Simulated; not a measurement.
Molecular dynamics of C$_{4}$H$_{7}$FS

Input file:

```yaml
crystal:
  periodic: [false, false, false]
  atoms:
    - { symbol: C, position_ang: [-1.026174, -1.647253, 0.875465] }
    - { symbol: C, position_ang: [0.050571, -0.87396, 0.651991] }
    - { symbol: C, position_ang: [0.46858, -0.366317, -0.705707] }
    - { symbol: C, position_ang: [-0.098325, 1.010779, -1.03036] }
    - { symbol: F, position_ang: [-1.465849, 0.975849, -1.00527] }
    - { symbol: S, position_ang: [0.56944, 2.40403, -0.133167] }
    - { symbol: H, position_ang: [-1.646359, -2.018703, 0.042456] }
    - { symbol: H, position_ang: [-1.328895, -1.937335, 1.893927] }
    - { symbol: H, position_ang: [0.637908, -0.50921, 1.514655] }
    - { symbol: H, position_ang: [1.574625, -0.329943, -0.794053] }
    - { symbol: H, position_ang: [0.106212, -1.054674, -1.49982] }
    - { symbol: H, position_ang: [1.437908, 1.93534, -1.16341] }
    - { symbol: H, position_ang: [0.740759, 2.376699, 1.368092] }
basis:
  gaussian: { orbitals: def2-SVP }
hamiltonian:
  xc: pbe
  dispersion: d4
md:
  timestep: 0.5
  n_steps: 200
  ensemble: nve
  temperature: 300.0
  initial_velocities: maxwell_boltzmann
  seed: 12238
```

Launched with:

```bash
$ dft run input.yaml --threads 2 --pin off --max-ram 3072MiB --backend cpu --events-out ev --progress --plain --runs-dir out
```

It starts at the highest image of a converged band. Of that band: Neighbouring images differ by up to 1.9 eV, so the band resolves the path poorly. A vibrational analysis at the climbing image gives one clearly imaginary mode, 1216i cm⁻¹, and a faint second one (15i cm⁻¹) that may be numerical noise or a soft torsion: probably a first-order saddle point.

Output, in part (step lines, the closing report, with atoms numbered from 0):

```
md step     0: t =     0.00 fs  T =   300.0 K  F+E_penalty+E_count = -17788.47660942 eV  E_kin = 0.426558 eV  conserved = -17788.05005142 eV  (32 SCF iters)
[... lines left out ...]
Total energy: -17789.83048201 eV, -653.7642118336 hartree
Atom 0 at    -0.945287    -1.802005     1.038860 Å, force    -0.877074    -0.395446    -0.908458 eV/Å
Atom 1 at    -0.073026    -0.862106     0.688051 Å, force     0.583252     0.955735    -2.262578 eV/Å
Atom 2 at     0.401616    -0.499580    -0.784151 Å, force    -0.456855     1.253448     1.648661 eV/Å
Atom 3 at    -0.115079     1.113277    -1.296856 Å, force     1.341420    -3.522458    10.108100 eV/Å
Atom 4 at    -1.411027     0.992537    -1.112804 Å, force    -3.082025     0.699669     1.014626 eV/Å
Atom 5 at     0.657268     2.514639     0.016186 Å, force    -0.015249    -0.537532    -2.343598 eV/Å
Atom 6 at    -1.431296    -2.299782     0.173582 Å, force    -0.115187    -0.383848     0.467271 eV/Å
Atom 7 at    -1.294944    -2.023999     2.063886 Å, force     0.237954     0.055212    -0.156514 eV/Å
Atom 8 at     0.386990    -0.248125     1.436204 Å, force     0.645263     0.639724     0.886997 eV/Å
Atom 9 at     1.501450    -0.613772    -0.737722 Å, force     0.183234     0.372652    -0.328853 eV/Å
Atom 10 at     0.022232    -1.256046    -1.502558 Å, force    -0.232960     0.275181    -0.132118 eV/Å
Atom 11 at    -0.109017     1.045908    -2.252627 Å, force     2.185923     1.185624    -7.783000 eV/Å
Atom 12 at     0.126547     2.094801     1.191163 Å, force    -0.397696    -0.597962    -0.210536 eV/Å
Dipole moment:     0.018174    -0.202512    -0.049127 e Å
```

The steps, from the saved trajectory:

```
time (fs)  T (K)  potential energy less start (eV)  conserved less start (meV/atom)
      0.0    300                             0.000                             0.00
      3.0    192                             0.155                             0.12
      6.0    157                             0.205                             0.06
      9.0    138                             0.231                             0.09
     12.0    158                             0.203                             0.07
     15.0    174                             0.179                             0.06
     18.0    165                             0.194                             0.13
     21.0    377                            -0.108                             0.14
     24.0   1052                            -1.066                             0.26
     27.0   2381                            -2.965                            -0.45
     30.0   2262                            -2.794                            -0.36
     33.0   1010                            -1.007                             0.17
     36.0    738                            -0.620                             0.22
     39.0   1553                            -1.787                            -0.45
     42.0   2283                            -2.833                            -1.05
     45.0   1307                            -1.430                             0.12
     48.0    578                            -0.394                             0.17
     51.0    931                            -0.895                             0.14
     54.0   1291                            -1.428                            -1.50
     57.0   2125                            -2.616                            -1.61
     60.0   1572                            -1.807                             0.11
     63.0   1260                            -1.365                             0.04
     66.0   1351                            -1.494                             0.03
     69.0   1411                            -1.598                            -1.39
     72.0   1681                            -1.985                            -1.61
     75.0   1432                            -1.609                             0.05
     78.0   1046                            -1.060                             0.08
     81.0   1154                            -1.213                             0.08
     84.0   1627                            -1.895                            -0.63
     87.0    968                            -0.942                             0.67
     90.0   1579                            -1.820                            -0.11
     93.0   1224                            -1.312                             0.11
     96.0   1597                            -1.844                             0.02
     99.0   1840                            -2.205                            -1.22
```

The run went to its last step. The conserved energy stayed within 2.1 meV per atom of its start (net change 0.11 meV per atom), so there is no drift, though single steps change it by up to 29 meV in the whole system, a sign of fast motions only just resolved. The system heated up, since it started high on the potential surface and ran downhill. A run of 0.1 ps of so small a system gives no equilibrium averages. The orbitals stay closed-shell, which can raise the energy where a bond breaks towards radicals; this wasn't checked here.

The step under study would form S6–H12 and break C4–H12. These pairs go: S6–H12 1.43 → 2.81 Å, C4–H12 1.80 → 0.96 Å. In the last frame they stand as before the step (other bonds may differ from the relaxed reactants and products). These pairs come and go: their bonding changes 12 times, last at 97 of 100 fs, so the outcome isn't settled. It ends as one piece, C4H7FS. Pairs count as bonded within 1.25 times the sum of covalent radii (0.12 Å more for H–H).

Last frame:

```xyz
13
Properties=species:S:1:pos:R:3
C -0.945 -1.802 1.039
C -0.073 -0.862 0.688
C 0.402 -0.500 -0.784
C -0.115 1.113 -1.297
F -1.411 0.993 -1.113
S 0.657 2.515 0.016
H -1.431 -2.300 0.174
H -1.295 -2.024 2.064
H 0.387 -0.248 1.436
H 1.501 -0.614 -0.738
H 0.022 -1.256 -1.503
H -0.109 1.046 -2.253
H 0.127 2.095 1.191
```

Time of the run: 7.2 min on 2 threads of Arm Neoverse V2, with other jobs on the host, peak memory 0.16 GiB.
